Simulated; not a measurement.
in.yaml

```yaml
crystal:
  periodic: [false, false, false]
  atoms:
    - {symbol: B, position_ang: [0.000000, 0.000000, 1.868135]}
    - {symbol: Ge, position_ang: [0.000000, 0.000000, -0.020967]}
    - {symbol: C, position_ang: [0.000000, 0.000000, -1.847168]}
basis:
  gaussian: {orbitals: cc-pVTZ}
magnetization: {spin_polarized: false, initial_magnetization: 1}
correlation: {method: ccsdt_q, electrons: outside_noble_gas}
```

```sh
$ dft run in.yaml --threads 2 --pin off --events-out ev --progress --plain --max-ram 24576MiB --backend cuda --devices 0, --max-vram 18GiB
```

The program prints:

```
1194 factors; integrals over basis functions are off by at most 2.5e-7 eV
mean field evaluation 1: about -58162.7123 eV, gradient 2.6e1 eV
mean field evaluation 2: about -58162.7173 eV, gradient 2.6e1 eV
mean field evaluation 4: about -58165.8103 eV, gradient 3.3e0 eV
mean field evaluation 8: about -58165.7621 eV, gradient 3.2e0 eV
mean field evaluation 16: about -58166.9288 eV, gradient 1.0e-1 eV
mean field evaluation 32: about -58165.6744 eV, gradient 4.3e0 eV
mean field evaluation 64: about -58157.4096 eV, gradient 3.5e1 eV
mean field evaluation 96: about -58167.1598 eV, gradient 5.8e-5 eV
mean field evaluation 128: about -58166.9281 eV, gradient 5.5e-3 eV
mean field evaluation 160: about -58167.1598 eV, gradient 1.7e-5 eV
...
cycle  36  -12.02039332 eV  change    2.2e-5 eV  update   1.3e-5
cycle  37  -12.02039340 eV  change   -7.9e-8 eV  update   7.4e-6
cycle  38  -12.02038009 eV  change    1.3e-5 eV  update   5.1e-6
cycle  39  -12.02038277 eV  change   -2.7e-6 eV  update   3.5e-6
cycle  40  -12.02038425 eV  change   -1.5e-6 eV  update   2.3e-6
cycle  41  -12.02038400 eV  change    2.5e-7 eV  update   1.9e-6
cycle  42  -12.02038697 eV  change   -3.0e-6 eV  update   1.5e-6
cycle  43  -12.02038812 eV  change   -1.1e-6 eV  update   1.2e-6
cycle  44  -12.02038831 eV  change   -1.9e-7 eV  update   1.0e-6
cycle  45  -12.02038840 eV  change   -9.0e-8 eV  update   7.8e-7
perturbative correction -0.31848172 eV, -0.0117039875 hartree
WARN: these amplitudes may be one of several solutions (largest doubles amplitude 0.21, level shift 4.40 eV)
Total energy: -58178.16333347 eV, -2138.0080679296 hartree
```

Ran on 2 threads of AMD EPYC 7R13 with a shared H100 80 GB, shared host: 1.8 min wall, 1.1 GiB peak host memory.
